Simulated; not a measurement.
Relative energies of C4H10S isomers

4 of its isomers, all singlets with charge 0: A = 2-methyl-2-propanethiol `CC(C)(C)S`; B = diethyl sulfide `CCSCC`; C = methyl propyl sulfide `CCCSC`; D = 1-butanethiol `CCCCS`.

Shapes, held fixed at every level: PBE0-D4/def2-TZVP. Flexible molecules stand in one conformer, not always the lowest. Programs: an electronic-structure code.

Enthalpies at 298 K in kJ/mol, with harmonic thermal terms from PBE0-D4/def2-TZVP. Measured gas-phase heats of formation: A CRC Handbook of Chemistry and Physics; B CRC Handbook of Chemistry and Physics; C CRC Handbook of Chemistry and Physics; D CRC Handbook of Chemistry and Physics.

```json
{"level": "PBE-D4/def2-TZVPP", "kind": "GGA", "B − A": "+17.3", "C − A": "+18.9", "D − A": "+16.1"}
{"level": "r2SCAN-D4/def2-TZVPP", "kind": "meta-GGA", "B − A": "+22.3", "C − A": "+23.8", "D − A": "+18.5"}
{"level": "wB97M-V/def2-TZVPP", "kind": "range-separated hybrid", "B − A": "+24.4", "C − A": "+25.3", "D − A": "+18.5"}
{"level": "wB97X-V/def2-TZVPP", "kind": "range-separated hybrid", "B − A": "+22.7", "C − A": "+23.5", "D − A": "+16.4"}
{"level": "B2PLYP/def2-TZVPP", "kind": "double hybrid", "B − A": "+20.4", "C − A": "+21.8", "D − A": "+13.8"}
{"level": "CCSD(T)/def2-TZVPP", "kind": "coupled cluster or CI", "B − A": "+29.1", "C − A": "+30.6", "D − A": "+20.3"}
{"level": "CCSD/def2-TZVPP", "kind": "coupled cluster or CI", "B − A": "+28.0", "C − A": "+29.0", "D − A": "+16.9"}
{"level": "CCSD(T)/CBS estimate", "kind": "coupled cluster or CI", "B − A": "+26.6", "C − A": "+28.3", "D − A": "+20.3"}
{"level": "measured", "kind": "experiment", "B − A": "+26.1", "C − A": "+27.4", "D − A": "+21.6"}
```

Experiment puts A lowest of these. All levels agree on that. A flexible isomer may stand in a higher conformer, which biases the errors below by several kJ/mol. Mean absolute errors: CCSD(T)/CBS estimate 0.9; wB97M-V/def2-TZVPP 2.3; CCSD(T)/def2-TZVPP 2.5; CCSD/def2-TZVPP 2.7; r2SCAN-D4/def2-TZVPP 3.5; wB97X-V/def2-TZVPP 4.2; B2PLYP/def2-TZVPP 6.4; PBE-D4/def2-TZVPP 7.6 kJ/mol. The CBS estimate extrapolates MP2 from def2-TZVPP and def2-QZVPP and adds CCSD(T) − MP2 in the triple-zeta set, cores frozen. Gaps this small can turn on the conformers taken.

Cost: 28 of the runs behind this (inputs of 15 atoms) took 2.8 s to 18 min of wall time each (median 10 s), on 4 threads of various Arm Neoverse and Intel Xeon processors. Of these: PBE-D4/def2-TZVPP single point (4 runs), 2.8 to 4.3 s each; r2SCAN-D4/def2-TZVPP single point (4 runs), 5.5 to 7.5 s each; wB97X-V/def2-TZVPP single point (4 runs), 8.5 to 12 s each; wB97M-V/def2-TZVPP single point (4 runs), 13 to 18 s each; PBE0-D4/def2-TZVP vibrational analysis (4 runs), 3.5 to 5.1 min each; CCSD(T)/def2-TZVPP single point (4 runs), 4.8 to 18 min each. The times give a sense of scale, and aren't a controlled comparison. The hosts were shared with other jobs. The program was a development build.
